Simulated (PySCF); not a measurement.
Atom-mapped SMILES (the numbers label the heavy atoms): `[CH3:1][CH2:2][C:3](=[O:4])[NH:5][CH3:6]`; H(Xn) means a hydrogen on atom n.

One conformer, gas phase, relativity neglected, averaged over atoms made equivalent by symmetry, fast rotation or ring inversion. PBE0/pcSseg-1 with gauge-including orbitals; coordinates at the GFN2-xTB level; PySCF 2.14.0 with density-fitted response routines.

Predict the 2D correlation tables (HSQC, COSY, HMBC).

Results:



HSQC (one-bond C–H):
| δH | δC |
| --- | --- |
| 3.14 (H(C6)) | 26.2 (C6) |
| 2.01 (H(C2)) | 30.7 (C2) |
| 1.14 (H(C1)) | 10.4 (C1) |

COSY cross peaks (H two or three bonds apart, from the bond graph; peaks can be absent where the dihedral angle is near 90°):
| δH | δH |
| --- | --- |
| 4.29 (H(N5)) | 3.14 (H(C6)) |
| 2.01 (H(C2)) | 1.14 (H(C1)) |

HMBC (two and three bonds, from the bond graph):
| δH | δC |
| --- | --- |
| 4.29 (H(N5)) | 172.2 (C3), 30.7 (C2), 26.2 (C6) |
| 3.14 (H(C6)) | 172.2 (C3) |
| 2.01 (H(C2)) | 172.2 (C3), 10.4 (C1) |
| 1.14 (H(C1)) | 172.2 (C3), 30.7 (C2) |

References, each an isolated molecule treated in the same way: $^{1}$H, $^{13}$C against TMS.

The OH or NH signal is concentration- and solvent-dependent in practice; the value given is the gas-phase one. Shifts are as computed. Against solution values, carbons near 30 ppm lie about +3 ppm off and those near 130 ppm about +5 ppm. Of 1211 compounds with measured shifts, 218 miss one by over three times the rms of a fit or turn the order of signals round; such compounds aren't used in these exercises. Hydrogen bonding in solution deshields acid and N–H amide carbonyl carbons by as much as 10 ppm beyond these values.

The PBE0/pcSseg-1 NMR shielding run behind this (15 atoms in its input) took 16 s (wall time) on one thread (processor not recorded).
